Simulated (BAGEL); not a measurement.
# H2S (SMILES S) at RI-MP2/aug-cc-pVTZ (density fitting with qzvpp-jkfit)

Aim: the energy change on altering one bond length of H2S at RI-MP2/aug-cc-pVTZ (density fitting with qzvpp-jkfit), from 2 runs. 

Program for the calculation: BAGEL 1.2.2.

13 further runs of the same task are left out: 13 set aside as unsound or not needed.

**1. The structure to begin with**

H2S: 3 atoms, total charge 0, spin state singlet. SMILES: `S`. The coordinates come from a PBE0-D4/def2-TZVP relaxation.

Bond lengths: S1–H2 1.341 Å, S1–H3 1.341 Å. Angles: H2–S1–H3 92.3°.

**2. A single-point energy at RI-MP2/aug-cc-pVTZ (density fitting with qzvpp-jkfit)**

Contents of job.json:

```json
{ "bagel" : [

{
  "title" : "molecule",
  "basis" : "aug-cc-pvtz.json",
  "df_basis" : "qzvpp-jkfit",
  "angstrom" : true,
  "geometry" : [
    { "atom" : "S", "xyz" : [    0.495500,   -0.280600,    0.243900 ] },
    { "atom" : "H", "xyz" : [    0.097900,    0.997700,    0.162400 ] },
    { "atom" : "H", "xyz" : [   -0.593400,   -0.717100,   -0.406300 ] }
  ]
},
{ "title" : "hf", "charge" : 0 },
{ "title" : "mp2", "charge" : 0, "ncore" : 5 }

]}
```

The basis set aug-cc-pVTZ is read from a file made from the Basis Set Exchange's data (not shown).

Launch:

```bash
$ BAGEL_NUM_THREADS=1 BAGEL job.json > job.out
```

Output:

```text
* using 1 threads per process

  ===============================================================
  ===============================================================

  *** Geometry ***

  { "atom" : "S", "xyz" : [      0.936359,     -0.530257,      0.460904 ] },
  { "atom" : "H", "xyz" : [      0.185004,      1.885380,      0.306892 ] },
  { "atom" : "H", "xyz" : [     -1.121363,     -1.355123,     -0.767796 ] },

  Number of auxiliary basis functions:      164

  Since a DF basis is specified, we compute 2- and 3-index integrals:
    o Being stored without compression. Storage requirement is 0.012 GB

  Number of basis functions:       96
  Number of electrons      :       18

    * METHOD: MOLECULE                             0.07

  *** RHF ***

  === Nuclear Repulsion ===
    12.8990794789

      * DIIS with orbital gradients will be used.

  === RHF iteration (aug-cc-pvtz.json) ===
      0       -398.62499999          0.01927436           0.01
      1       -398.70570175          0.00528220           0.01
      2       -398.71280775          0.00153665           0.01
      3       -398.71371764          0.00035474           0.01
      4       -398.71376442          0.00007069           0.01
      5       -398.71376674          0.00001291           0.01
      6       -398.71376683          0.00000363           0.01
      7       -398.71376683          0.00000088           0.01
      8       -398.71376683          0.00000018           0.01
      9       -398.71376683          0.00000006           0.01
     10       -398.71376683          0.00000002           0.01
     11       -398.71376683          0.00000000           0.01
    * SCF iteration converged.

    * Permanent dipole moment:
           (    0.343475,    -0.194527,     0.169067) a.u.

    * METHOD: HF                                   0.25

  *** RHF ***

  === Nuclear Repulsion ===
    12.8990794789

      * DIIS with orbital gradients will be used.

  === RHF iteration (aug-cc-pvtz.json) ===
      0       -398.71376683          0.00000000           0.01
    * SCF iteration converged.

    * Permanent dipole moment:
           (    0.343475,    -0.194526,     0.169067) a.u.

  === DF-MP2 calculation ===

    * freezing 5 orbitals
    * 3-index integral transformation done
    * assembly done

      MP2 correlation energy:   -0.1945091536      0.01

      MP2 total energy:       -398.9082759862

    * METHOD: MP2                                  0.04

  ===============================================================
```

It took 0.63 s on 1 thread of Intel Xeon Platinum 8259CL at 2.50GHz (Skylake/Cascade Lake), shared host.

**3. The distorted shape at the same level**

Contents of calc.json:

```json
{ "bagel" : [

{
  "title" : "molecule",
  "basis" : "aug-cc-pvtz.json",
  "df_basis" : "qzvpp-jkfit",
  "angstrom" : "true",
  "geometry" : [
    { "atom" : "S", "xyz" : [       0.822132,      -0.149665,       0.438938 ] },
    { "atom" : "H", "xyz" : [       0.424532,       1.128635,       0.357438 ] },
    { "atom" : "H", "xyz" : [      -0.593400,      -0.717100,      -0.406300 ] }
  ]
},

{ "title" : "hf", "charge" : 0 },

{ "title" : "mp2", "charge" : 0, "ncore" : 5 }

]}
```

The basis set aug-cc-pVTZ is read from a file made from the Basis Set Exchange's data (not shown).

Launch:

```bash
$ BAGEL_NUM_THREADS=1 BAGEL calc.json > calc.out
```

Output:

```text
* using 1 threads per process

  ===============================================================
  ===============================================================

  *** Geometry ***

  { "atom" : "S", "xyz" : [      1.553604,     -0.282826,      0.829473 ] },
  { "atom" : "H", "xyz" : [      0.802249,      2.132811,      0.675460 ] },
  { "atom" : "H", "xyz" : [     -1.121363,     -1.355123,     -0.767796 ] },

  Number of auxiliary basis functions:      164

  Since a DF basis is specified, we compute 2- and 3-index integrals:
    o Being stored without compression. Storage requirement is 0.012 GB

  Number of basis functions:       96
  Number of electrons      :       18

    * METHOD: MOLECULE                             0.12

  *** RHF ***

  === Nuclear Repulsion ===
    11.4049361818

      * DIIS with orbital gradients will be used.

  === RHF iteration (aug-cc-pvtz.json) ===
      0       -398.56989459          0.01789633           0.01
      1       -398.65109592          0.00636710           0.01
      2       -398.66271618          0.00172199           0.01
      3       -398.66400475          0.00051837           0.01
      4       -398.66412484          0.00008746           0.01
      5       -398.66412932          0.00001458           0.01
      6       -398.66412945          0.00000359           0.01
      7       -398.66412945          0.00000084           0.01
      8       -398.66412945          0.00000027           0.01
      9       -398.66412945          0.00000010           0.01
     10       -398.66412945          0.00000003           0.01
     11       -398.66412945          0.00000001           0.01
    * SCF iteration converged.

    * Permanent dipole moment:
           (    0.318663,    -0.214013,     0.153217) a.u.

    * METHOD: HF                                   0.25

  *** RHF ***

  === Nuclear Repulsion ===
    11.4049361818

      * DIIS with orbital gradients will be used.

  === RHF iteration (aug-cc-pvtz.json) ===
      0       -398.66412945          0.00000000           0.02
    * SCF iteration converged.

    * Permanent dipole moment:
           (    0.318663,    -0.214013,     0.153217) a.u.

  === DF-MP2 calculation ===

    * freezing 5 orbitals
    * 3-index integral transformation done
    * assembly done

      MP2 correlation energy:   -0.1987777522      0.01

      MP2 total energy:       -398.8629072054

    * METHOD: MP2                                  0.05

  ===============================================================
```

Run time: 0.69 s. Hardware: 1 thread of Intel Xeon Platinum 8259CL at 2.50GHz (Skylake/Cascade Lake), shared host.

**4. Results**

At RI-MP2/aug-cc-pVTZ (density fitting with qzvpp-jkfit), 5 core orbitals frozen:

| quantity | value |
| --- | --- |
| first shape: total energy | -398.90828 Eh |
| first shape: correlation energy (5 core orbitals frozen) | -194.5 mEh |
| distorted shape: total energy | -398.86291 Eh |
| distorted shape: correlation energy (5 core orbitals frozen) | -198.8 mEh |
| energy change with the S1–H3 bond stretched from 1.341 to 1.744 Å | 1.235 eV |

**Reading.** With the S1–H3 bond stretched from 1.341 to 1.744 Å the energy rises by 1.23 eV (28 kcal/mol). The first shape isn't relaxed at this level, so the change isn't measured from a minimum.
